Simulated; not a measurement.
**1,2-elimination**

Start structure (SiNH4Cl, closed shell), relaxed at PBE0-D4/def2-TZVP:

Si1  (-0.438, -0.069, 0.451)
H2  (-0.058, 0.496, 1.763)
N3  (0.651, 0.511, -0.719)
H4  (1.641, 0.517, -0.535)
H5  (-1.809, 0.292, 0.033)
Cl6  (-0.451, -2.125, 0.707)
H7  (0.464, 0.378, -1.700)
(Å)

The step: SiNH₄Cl ([NH2][SiH2][Cl]) → SiNH₂Cl ([NH][SiH][Cl]) + H₂; bonds formed: H2–H4; bonds broken: Si1–H2, N3–H4. Basis: def2-TZVPP and def2-QZVPP; cores frozen in the correlated methods. Extrapolation: Hartree–Fock as exp(−7.88 √X), correlation as X^−2.97. Energies below are by CCSD(T) at an estimated basis limit (MP2 extrapolated from triple and quadruple zeta, plus CCSD(T) − MP2 in triple zeta).

(1) What are the electronic barrier and the energy of the step, from the start structure to the end structure? (An estimate is asked for; the value comes from the calculation.)

No T1 diagnostic of these runs exceeds 0.017.

Results:

(1) The calculation gives: Barrier 81.48 kcal/mol; step energy 59.99 kcal/mol (uphill); reverse barrier, their difference, 21.49 kcal/mol. Barrier and step energy count from the start structure, the reverse barrier from the end structure.

The saddle point: One imaginary mode of 1058i cm⁻¹.
```json
{"pair": "H2–H4", "start (Å)": "2.86", "saddle (Å)": "0.90", "end (Å)": "0.75"}
{"pair": "Si1–H2", "start (Å)": "1.48", "saddle (Å)": "1.75", "end (Å)": "3.21"}
{"pair": "N3–H4", "start (Å)": "1.01", "saddle (Å)": "1.59", "end (Å)": "3.46"}
```

Zero-point energy (harmonic, PBE0-D4): ZPE is 28.25 kcal/mol at the start and 24.04 kcal/mol at the saddle, so the barrier goes from 81.48 to 77.27 kcal/mol.

First-order rate constant out of the start structure at 298 K by transition-state theory, with harmonic vibrational free energies alone and no tunnelling: ΔA‡ = 77.26 kcal/mol, so k = (kB T/h) exp(−ΔA‡/kB T) ≈ 10^-44 s⁻¹ (an order of magnitude at best: rotation, the number of equivalent paths and anharmonicity are left out).

Labels in which every atom is bracketed show which atoms are joined, not bond orders.

For scale, one of the runs: CCSD(T)/def2-TZVPP, 171 basis functions, launched by `dft run in.yaml --threads 2 --pin off --events-out ev --progress --plain --max-ram 4352MiB`. Time: 20 s of wall clock on 2 CPU threads of an Arm Neoverse V2; the host was shared. Peak host memory: 1.4 GiB.
